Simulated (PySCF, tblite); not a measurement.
Isomers of C4H11OP, one GFN2-xTB conformer each. Single-point energies are computed at PBE0/pcSseg-1 (PySCF, gas phase, no added dispersion term), electronic only.

| SMILES | GFN2-xTB relative energy (kcal/mol) |
| --- | --- |
| CPCCCO | 44.3 |
| CC(C)[P@@H](C)=O | 0.0 |
| CCP(C)CO | 45.7 |
| CC[PH](=O)CC | 1.8 |
| CCC[P@@H](C)=O | 0.5 |
| COCCPC | 46.3 |
| CCP(C)(C)=O | 0.7 |
| CCPCOC | 48.8 |

Conformers: `[CH3:1][PH:2][CH2:3][CH2:4][CH2:5][OH:6]` with C1–P2–C3–C4 72°, P2–C3–C4–C5 52°, C3–C4–C5–O6 -63°, C4–C5–O6–H -66°; `[CH3:1][CH:2]([CH3:3])[P@@H:4]([CH3:5])=[O:6]` with C1–C2–P4–C5 53°; `[CH3:1][CH2:2][P:3]([CH3:4])[CH2:5][OH:6]` with C1–C2–P3–C4 -80°, C2–P3–C5–O6 -69°, P3–C5–O6–H -59°; `[CH3:1][CH2:2][PH:3](=[O:4])[CH2:5][CH3:6]` with C1–C2–P3–O4 -172°, C2–P3–C5–C6 -178°; `[CH3:1][CH2:2][CH2:3][P@@H:4]([CH3:5])=[O:6]` with C1–C2–C3–P4 -63°, C2–C3–P4–C5 -169°; `[CH3:1][O:2][CH2:3][CH2:4][PH:5][CH3:6]` with C1–O2–C3–C4 -171°, O2–C3–C4–P5 33°, C3–C4–P5–C6 -96°; `[CH3:1][CH2:2][P:3]([CH3:4])([CH3:5])=[O:6]` with C1–C2–P3–C4 71°; `[CH3:1][CH2:2][PH:3][CH2:4][O:5][CH3:6]` with C1–C2–P3–C4 -164°, C2–P3–C4–O5 -71°, P3–C4–O5–C6 -173°.

Task: What does PBE0/pcSseg-1 give for the same structures?

Result: 
```csv
SMILES,PBE0/pcSseg-1 E (Eh),PBE0/pcSseg-1 (kcal/mol),GFN2-xTB (kcal/mol),point group
CCP(C)(C)=O,-575.21369,0.0,0.7,C1
CC(C)[P@@H](C)=O,-575.19727,10.3,0.0,C1
CCC[P@@H](C)=O,-575.19633,10.9,0.5,C1
CC[PH](=O)CC,-575.19533,11.5,1.8,C1
CCP(C)CO,-575.16508,30.5,45.7,C1
CPCCCO,-575.15434,37.2,44.3,C1
COCCPC,-575.14703,41.8,46.3,C1
CCPCOC,-575.14460,43.4,48.8,C1
```

GFN2-xTB puts CC(C)[P@@H](C)=O lowest instead; measured from each level's own lowest isomer, the values differ by up to 15.2 kcal/mol (CCP(C)CO: 45.7 against 30.5). As drawn, the lowest has a P=O bond, which the highest lacks. Neighbours under 2.5 kcal/mol apart (CC(C)[P@@H](C)=O and CCC[P@@H](C)=O; CCC[P@@H](C)=O and CC[PH](=O)CC; COCCPC and CCPCOC) can change places with a better method, another conformer or zero-point energy.

Task: Which frontier levels, dipoles and rotational constants go with these structures?

Result: 
| SMILES | HOMO (eV, PBE0/pcSseg-1) | LUMO (eV) | dipole (D) | A, B, C (MHz) |
| --- | --- | --- | --- | --- |
| CCP(C)(C)=O | -7.43 | 0.95 | 4.00 | 3643, 2142, 2058 |
| CC(C)[P@@H](C)=O | -7.48 | 1.14 | 4.06 | 3860, 2376, 1605 |
| CCC[P@@H](C)=O | -7.61 | 1.11 | 3.83 | 5190, 1763, 1557 |
| CC[PH](=O)CC | -7.50 | 1.08 | 4.10 | 4247, 1936, 1448 |
| CCP(C)CO | -6.64 | 0.77 | 1.18 | 3665, 1961, 1446 |
| CPCCCO | -6.12 | 0.81 | 2.77 | 3994, 2015, 1754 |
| COCCPC | -6.38 | 1.32 | 1.97 | 4360, 1856, 1544 |
| CCPCOC | -6.84 | 0.92 | 2.05 | 6540, 1289, 1153 |

Task: What happens when harmonic zero-point energies from GFN2-xTB frequencies are added?

Result: 
| SMILES | ZPE (kcal/mol) | electronic (kcal/mol) | with ZPE (kcal/mol) |
| --- | --- | --- | --- |
| CCP(C)(C)=O | 89.4 | 0.0 | 0.0 |
| CC(C)[P@@H](C)=O | 89.5 | 10.3 | 10.3 |
| CCC[P@@H](C)=O | 89.8 | 10.9 | 11.3 |
| CC[PH](=O)CC | 89.8 | 11.5 | 11.9 |
| CCP(C)CO | 89.7 | 30.5 | 30.8 |
| CPCCCO | 89.7 | 37.2 | 37.6 |
| COCCPC | 89.1 | 41.8 | 41.5 |
| CCPCOC | 89.0 | 43.4 | 43.0 |

The zero-point energies span 0.8 kcal/mol. The order is unchanged.

Wall-clock times with 17 atoms in the input, where recorded: PBE0/pcSseg-1 NMR shielding in PySCF (8 runs), 19 to 70 s each. They ran on one thread of Arm Neoverse N1 or Arm Neoverse V1 (where recorded). The times give a sense of scale. Some hosts were shared with other jobs, which can slow a run.
